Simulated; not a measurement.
## Abstraction of H: C3H6 + SiH(CH3)2 → C3H5 + SiH2(CH3)2

Species: C3H6 `C=CC`, singlet; SiH(CH3)2, doublet; C3H5 `[CH2]C=C`, doublet; SiH2(CH3)2 (dimethylsilane), singlet. A radical takes H: the energy is the difference in strength between the C–H bond broken and the Si–H bond made.

Shapes, held fixed at every level: PBE0-D4/def2-TZVP. Flexible molecules stand in one conformer, not always the lowest. Programs: an electronic-structure code. The zero-point and thermal change to 298 K, harmonic and unscaled (PBE0-D4/def2-TZVP), is -11.3 kJ/mol.

| level | kind | ΔH(298 K) (kJ/mol) | core time (sum over the molecules) |
| --- | --- | --- | --- |
| HF/def2-TZVPP | Hartree–Fock | -60.9 | – |
| r2SCAN-D4/def2-TZVPP | meta-GGA | -34.6 | 35 s |
| B3LYP-D4/def2-TZVPP | global hybrid | -32.0 | 29 s |
| PBE0-D4/def2-TZVPP | global hybrid | -23.1 | 21 s |
| r2SCAN0-D4/def2-TZVPP | global hybrid | -36.2 | 35 s |
| wB97X-V/def2-TZVPP | range-separated hybrid | -30.7 | 57 s |
| B2PLYP/def2-TZVPP | double hybrid | -26.5 | 34 s |

B2PLYP/def2-TZVPP gives ΔH(298 K) = -26.5 kJ/mol; the levels span -60.9 to -23.1. The median of the levels is -32.0. No measured value is set beside it here. Spin contamination: C3H5 (⟨S²⟩ up to 0.95). Open shells run unrestricted. Core time is wall time times threads, on shared x86 and Arm servers, and rough.

Cost: 32 timed runs behind this (inputs of 8 to 11 atoms) took 1.2 s to 11 min of wall time each (median 4.8 s), on 2 threads (processor not recorded). Of these: PBE0-D4/def2-TZVPP single point (4 runs), 1.2 to 4.6 s each; PBE0-D4/def2-TZVP vibrational analysis (4 runs), 38 s to 2.1 min each. This isn't a like-for-like benchmark. The program was a development build.
